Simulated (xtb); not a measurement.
CH, charge +3, singlet, at a GFN2-xTB geometry of the parent state (a state made from the parent by changing its charge); GFN0-xTB run with xtb.

Here is a job for xtb.
```
$ xtb mol.xyz --gfn 0 --chrg 3 --uhf 0 --json

# file mol.xyz
2

C     -0.00000000    -0.00000000    -0.17146200
H      0.00000000     0.00000000     1.02877202
```

Problem. Write the output that xtb gives for this input, abridged.

Solution. 
```
   ID    Z sym.   atoms
    1    6 C      1
    2    1 H      2

           -------------------------------------------------
          |                Calculation Setup                |
           -------------------------------------------------

           -------------------------------------------------
          |                 G F N 0 - x T B                 |
           -------------------------------------------------

          ...................................................
          :                      SETUP                      :
          :.................................................:
          :  # basis functions                   6          :
          :  # atomic orbitals                   6          :
          :  # shells                            4          :
          :  # electrons                         2          :
          :  electronic temp.          300.0000000     K    :
          :  accuracy                    1.0000000          :
          :  -> integral cutoff          0.2500000E+02      :
          :  -> integral neglect         0.1000000E-07      :
          ...................................................

         :::::::::::::::::::::::::::::::::::::::::::::::::::::
         ::                     SUMMARY                     ::
         :::::::::::::::::::::::::::::::::::::::::::::::::::::
         :: total energy               4.699742779969 Eh    ::
         :: gradient norm              0.114278419767 Eh/a0 ::
         :: HOMO-LUMO gap              3.824001328993 eV    ::
         ::.................................................::
         :: H0 energy                 -1.267518981576 Eh    ::
         :: repulsion energy           0.008012356336 Eh    ::
         :: electrostat energy         5.959255763143 Eh    ::
         :: -> Gsolv                   0.000000000000 Eh    ::
         ::    -> Gsasa                0.000000000000 Eh    ::
         ::    -> Gshift               0.000000000000 Eh    ::
         :: dispersion energy         -0.000006357935 Eh    ::
         :: short-range corr.          0.000000000000 Eh    ::
         :: add. restraining           0.000000000000 Eh    ::
         :: total charge               3.000000000000 e     ::
         :::::::::::::::::::::::::::::::::::::::::::::::::::::

           -------------------------------------------------
          |                Property Printout                |
           -------------------------------------------------

    * Orbital Energies and Occupations

         #    Occupation            Energy/Eh            Energy/eV
      -------------------------------------------------------------
         1        2.0000           -0.6337595             -17.2455 (HOMO)
         2                         -0.4932300             -13.4215 (LUMO)
         3                         -0.4080955             -11.1048
         4                         -0.4080955             -11.1048
         5                         -0.1322101              -3.5976
         6                          0.0786350               2.1398
      -------------------------------------------------------------
                  HL-Gap            0.1405295 Eh            3.8240 eV
             Fermi-level            0.0000000 Eh            0.0000 eV

     #   Z          covCN         q      C6AA      α(0)
     1   6 C        0.887     2.286     7.751     4.639
     2   1 H        0.887     0.714     0.170     0.645

 Mol. C6AA /au·bohr⁶  :         10.212651
 Mol. C8AA /au·bohr⁸  :        269.078983
 Mol. α(0) /au        :          5.283752

Wiberg/Mayer (AO) data.
largest (>0.10) Wiberg bond orders for each atom

 ---------------------------------------------------------------------------
     #   Z sym  total        # sym  WBO       # sym  WBO       # sym  WBO
 ---------------------------------------------------------------------------
     1   6 C    0.822 --     2 H    0.822
     2   1 H    0.822 --     1 C    0.822
 ---------------------------------------------------------------------------

Topologies differ in total number of bonds
Writing topology from bond orders to xtbtopo.mol

 dipole moment from electron density (au)
     X       Y       Z
   0.0000  -0.0000  -0.3464  total (Debye):    0.880

           -------------------------------------------------
          | TOTAL ENERGY                4.699742779969 Eh   |
          | GRADIENT NORM               0.114278419767 Eh/α |
          | HOMO-LUMO GAP               3.824001328993 eV   |
           -------------------------------------------------

normal termination of xtb
```
